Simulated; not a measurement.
# Molecular dynamics of C$_{4}$H$_{6}$

input.yaml

```yaml
crystal:
  periodic: [false, false, false]
  atoms:
    - { symbol: C, position_ang: [-1.056614, 0.767492, -0.704473] }
    - { symbol: C, position_ang: [-0.073325, -0.131594, -0.067958] }
    - { symbol: C, position_ang: [0.406573, -1.331651, 0.186343] }
    - { symbol: C, position_ang: [1.174743, -0.170673, 0.822871] }
    - { symbol: H, position_ang: [-1.809354, 0.207093, -1.284028] }
    - { symbol: H, position_ang: [-1.584044, 1.374663, 0.054928] }
    - { symbol: H, position_ang: [-0.555033, 1.481209, -1.384568] }
    - { symbol: H, position_ang: [0.350987, -2.407334, 0.067114] }
    - { symbol: H, position_ang: [1.080426, 0.024077, 1.902343] }
    - { symbol: H, position_ang: [2.148541, 0.135518, 0.410528] }
magnetization:
  spin_polarized: true
basis:
  gaussian: { orbitals: "6-31G" }
hamiltonian:
  xc: pbe
  dispersion: d4
md:
  timestep: 0.5
  n_steps: 150
  ensemble: nvt_nose_hoover
  temperature: 3000.0
  initial_velocities: maxwell_boltzmann
  seed: 739161
```

Launched with:

```bash
$ dft run input.yaml --threads 1 --pin off --max-ram 2048MiB --backend cpu --events-out ev --progress --plain --runs-dir out
```

It starts from a relaxed structure.

Output, in part (step lines, the closing report, with atoms numbered from 0):

```
md step     0: t =     0.00 fs  T =  3000.0 K  F+E_penalty+E_count = -4236.61009735 eV  E_kin = 3.102240 eV  conserved = -4233.50785737 eV  (26 SCF iters)
[... lines left out ...]
Total energy: -4234.27779438 eV, -155.6068388467 hartree
Atom 0 at    -0.893770     0.827821    -0.725861 Å, force     3.575990    -2.448091    -2.522088 eV/Å
Atom 1 at    -0.284918    -0.327271     0.084607 Å, force    -2.918561     4.238360    -3.515776 eV/Å
Atom 2 at     0.413401    -1.332880     0.410859 Å, force     0.638406    -5.049468     1.052674 eV/Å
Atom 3 at     1.118442    -0.125076     0.522514 Å, force     2.899227     5.918861     2.178823 eV/Å
Atom 4 at     0.235897     1.345074    -1.164257 Å, force    -3.450005    -0.820907     0.964495 eV/Å
Atom 5 at    -1.435252     0.442315    -1.667532 Å, force     0.032582     0.880379     1.453889 eV/Å
Atom 6 at    -1.374060     1.460689    -0.032969 Å, force    -1.041594     1.475029     0.435668 eV/Å
Atom 7 at     0.507180    -2.329031     0.740506 Å, force    -0.156929    -1.426488    -0.128464 eV/Å
Atom 8 at     1.089195     0.523418     1.489130 Å, force     0.932672    -1.148723    -0.851440 eV/Å
Atom 9 at     1.778941     0.456848    -0.257934 Å, force    -0.511790    -1.618952     0.932218 eV/Å
Dipole moment:    -0.181047     0.073478    -0.084692 e Å
```

The steps, from the saved trajectory:

| time (fs) | T (K) | potential energy less start (eV) | conserved less start (meV/atom) |
| --- | --- | --- | --- |
| 0 | 3000 | 0.000 | 0.00 |
| 2.5 | 2174 | 0.863 | 0.91 |
| 5 | 1407 | 1.656 | 0.75 |
| 7.5 | 1036 | 2.044 | 1.10 |
| 10 | 1750 | 1.302 | 0.51 |
| 12.5 | 2022 | 1.027 | 0.72 |
| 15 | 1855 | 1.204 | 0.48 |
| 17.5 | 1250 | 1.839 | 0.94 |
| 20 | 1288 | 1.803 | 0.76 |
| 22.5 | 1352 | 1.740 | 0.36 |
| 25 | 948 | 2.169 | 0.97 |
| 27.5 | 1151 | 1.963 | 0.57 |
| 30 | 1065 | 2.064 | 0.97 |
| 32.5 | 1566 | 1.550 | 0.41 |
| 35 | 1385 | 1.757 | 0.95 |
| 37.5 | 1418 | 1.731 | 0.40 |
| 40 | 1024 | 2.157 | 0.99 |
| 42.5 | 1368 | 1.813 | 0.92 |
| 45 | 2161 | 1.010 | 0.36 |
| 47.5 | 2266 | 0.933 | 0.74 |
| 50 | 2163 | 1.068 | 0.55 |
| 52.5 | 1505 | 1.777 | 1.06 |
| 55 | 1719 | 1.573 | 0.61 |
| 57.5 | 1842 | 1.479 | 1.09 |
| 60 | 2333 | 0.994 | 0.21 |
| 62.5 | 1805 | 1.581 | 0.96 |
| 65 | 1772 | 1.644 | 0.99 |
| 67.5 | 2260 | 1.167 | 0.28 |
| 70 | 2081 | 1.394 | 0.83 |
| 72.5 | 1853 | 1.665 | 0.63 |
| 75 | 1239 | 2.332 | 1.15 |

All steps were run. The conserved energy stayed within 1.2 meV per atom of its start (net change 1.2 meV per atom), so the integration is sound. The mean temperature of the second half is 39 % below the set value. A run of 0.075 ps of so small a system gives no equilibrium averages. Limits of this set-up: no polarisation functions.

The same pairs are bonded in the first frame and the last. Pairs count as bonded within 1.25 times the sum of covalent radii (0.12 Å more for H–H).

Last frame:

```xyz
10
Properties=species:S:1:pos:R:3
C -0.894 0.828 -0.726
C -0.285 -0.327 0.085
C 0.413 -1.333 0.411
C 1.118 -0.125 0.522
H 0.236 1.345 -1.164
H -1.435 0.442 -1.667
H -1.374 1.461 -0.033
H 0.507 -2.329 0.741
H 1.089 0.523 1.489
H 1.779 0.457 -0.258
```

Run time: 3.6 min on 1 thread of Intel(R) Xeon(R) 6975P-C (Granite Rapids), on a shared host, peak memory 0.14 GiB.
